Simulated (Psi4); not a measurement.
# C3H2N (SMILES [H]/N=[C]/C#C): UB3LYP/6-31G(d) (spherical functions, sweep point 6)

Aim: the vertical electron affinity of C3H2N at UB3LYP/6-31G* (spherical functions, sweep point 6), from 2 runs. 

The calculation is run with Psi4 1.11.

4 further runs of the same task are left out: 4 set aside as unsound or not needed.

**1. Starting point**

C3H2N has 6 atoms, charge 0, and is taken as a doublet. SMILES: `[H]/N=[C]/C#C`. The shape is that of a GFN2-xTB optimisation.

Bond lengths: C1–C2 1.234 Å, C2–C3 1.318 Å, C3–N4 1.224 Å, C1–H5 1.051 Å, N4–H6 1.014 Å. Angles: C1–C2–C3 162.0°, C2–C3–N4 152.5°, C2–C1–H5 157.5°, C3–N4–H6 121.8°.

**2. The energy at UB3LYP/6-31G(d) (spherical functions, sweep point 6)**

The input, calc.in:

```
memory 1600 mb

molecule molecule1 {
  0 2
  C      1.528910     0.134890    -0.963860
  C      0.565090     0.019690    -0.201230
  C     -0.667520    -0.028160     0.262280
  N     -1.483520    -0.174770     1.162930
  H      2.538190     0.156530    -1.256720
  H     -2.481150    -0.108170     0.996590
  symmetry c1
}

set basis 6-31G*
set reference uks
set puream true
set scf_type pk
set dft_radial_points 99
set dft_spherical_points 590
set maxiter 150

energy("b3lyp")
```

Started as:

```
$ psi4 calc.in calc.out -n 1
```

calc.out:

```text
[...]
  Running in c1 symmetry.
[...]
  Nuclear repulsion =   83.780191782214857
[...]
  Multiplicity = 2
[...]
  Nalpha       = 14
  Nbeta        = 13
[...]
    Number of basis functions: 60
[...]
   @UKS iter   1:  -169.90862881026140   -3.39773e-01   1.01993e-02 DIIS/ADIIS
[...]
   @UKS iter  12:  -170.11395879192892   -1.64426e-08   3.26562e-07 DIIS
[...]
   @S^2 Observed:                7.687013206E-01
[...]
    Orbital Energies [Eh]
    ---------------------
    Alpha Occupied:
       1A    -14.358371     2A    -10.255942     3A    -10.209795
       4A    -10.204905     5A     -0.937812     6A     -0.788679
       7A     -0.679707     8A     -0.565030     9A     -0.518204
      10A     -0.409843    11A     -0.388991    12A     -0.316440
      13A     -0.286687    14A     -0.178467
    Alpha Virtual:
      15A     -0.060259    16A      0.056471    17A      0.093105
      18A      0.138454    19A      0.146443    20A      0.298341
      21A      0.401901    22A      0.405343    23A      0.481155
      24A      0.503765    25A      0.509984    26A      0.583105
[...]
  @UKS Final Energy:  -170.11395879192892
   => Energetics <=
    Nuclear Repulsion Energy =             83.7801917822148567
    One-Electron Energy =                -394.0272934095747814
    Two-Electron Energy =                 159.4269952871791816
    DFT Exchange-Correlation Energy =     -19.2938524517481724
    Empirical Dispersion Energy =           0.0000000000000000
    VV10 Nonlocal Energy =                  0.0000000000000000
    Total Energy =                       -170.1139587919289227
[...]
 Multipole Moments:
 ------------------------------------------------------------------------------------
     Multipole            Electronic (a.u.)      Nuclear  (a.u.)        Total (a.u.)
 ------------------------------------------------------------------------------------
 L = 1.  Multiply by 2.5417464519 to convert [e a0] to [Debye]
 Dipole X            :         -0.2943047            0.1872873           -0.1070174
 Dipole Y            :         -0.0110125            0.0775682            0.0665557
 Dipole Z            :          0.1089726           -0.4339714           -0.3249989
 Magnitude           :                                                    0.3485780
[...]
```

It took 9.3 s on 1 thread of Intel Xeon 6975P-C (Granite Rapids), shared host; peak memory 0.73 GiB.

**3. The singlet anion at the same level**

The input, c3h2n.dat:

```
memory 1.6 GB

molecule {
  -1 1
  C      1.528910     0.134890    -0.963860
  C      0.565090     0.019690    -0.201230
  C     -0.667520    -0.028160     0.262280
  N     -1.483520    -0.174770     1.162930
  H      2.538190     0.156530    -1.256720
  H     -2.481150    -0.108170     0.996590
  symmetry c1
}

set basis 6-31G*
set reference rks
set puream true
set scf_type pk
set dft_radial_points 99
set dft_spherical_points 590

E, wfn = energy("b3lyp", return_wfn=True)
```

Started as:

```
$ psi4 c3h2n.dat c3h2n.out -n 1
```

c3h2n.out:

```text
[...]
  Running in c1 symmetry.
[...]
  Nuclear repulsion =   83.780191782214857
[...]
  Multiplicity = 1
[...]
  Nalpha       = 14
  Nbeta        = 14
[...]
    Number of basis functions: 60
[...]
   @RKS iter   1:  -169.72890949550708   -1.60053e-01   1.31066e-02 DIIS/ADIIS
[...]
   @RKS iter  10:  -170.09499068866165   -9.44931e-09   1.57575e-07 DIIS
[...]
    Orbital Energies [Eh]
    ---------------------
    Doubly Occupied:
       1A    -14.086310     2A     -9.953357     3A     -9.944208
       4A     -9.919298     5A     -0.667995     6A     -0.517517
       7A     -0.403143     8A     -0.303757     9A     -0.255179
      10A     -0.129050    11A     -0.127653    12A     -0.044735
      13A     -0.030586    14A      0.111015
[...]
  @RKS Final Energy:  -170.09499068866165
   => Energetics <=
    Nuclear Repulsion Energy =             83.7801917822148567
    One-Electron Energy =                -401.1319636318918356
    Two-Electron Energy =                 166.8251329902113866
    DFT Exchange-Correlation Energy =     -19.5683518291960468
    Empirical Dispersion Energy =           0.0000000000000000
    VV10 Nonlocal Energy =                  0.0000000000000000
    Total Energy =                       -170.0949906886616532
[...]
 Multipole Moments:
 ------------------------------------------------------------------------------------
     Multipole            Electronic (a.u.)      Nuclear  (a.u.)        Total (a.u.)
 ------------------------------------------------------------------------------------
 L = 1.  Multiply by 2.5417464519 to convert [e a0] to [Debye]
 Dipole X            :         -0.4252543            0.1872873           -0.2379670
 Dipole Y            :         -0.0908290            0.0775682           -0.0132608
 Dipole Z            :          0.5431436           -0.4339714            0.1091722
 Magnitude           :                                                    0.2621502
[...]
```

Run time: 5.7 s. Hardware: 1 thread of Intel Xeon 6975P-C (Granite Rapids), shared host; peak memory 0.73 GiB.

**4. Outcome**

At UB3LYP/6-31G* (spherical functions, sweep point 6):

```
                                                            quantity          value
                                         doublet C3H2N: total energy  -170.11396 Eh
                                        doublet C3H2N: dipole moment         0.89 D
                   doublet C3H2N: HOMO energy (highest over α and β)       -4.86 eV
                    doublet C3H2N: LUMO energy (lowest over α and β)       -1.98 eV
                                                 doublet C3H2N: ⟨S²⟩          0.769
                                         singlet anion: total energy  -170.09499 Eh
                                          singlet anion: HOMO energy        3.02 eV
                                          singlet anion: LUMO energy        5.49 eV
singlet anion: HOMO–LUMO gap (to an unbound level, set by the basis)        2.47 eV
                   vertical electron affinity (to the singlet anion)      -0.516 eV
```

The anion lies 0.52 eV (11.9 kcal/mol) above the neutral: the electron isn't bound at this level, and such a value depends on the basis. Without diffuse functions anions come out too high. The HOMO (singlet anion) lies at positive energy, 3.02 eV; only total energies tell whether the electron is bound.
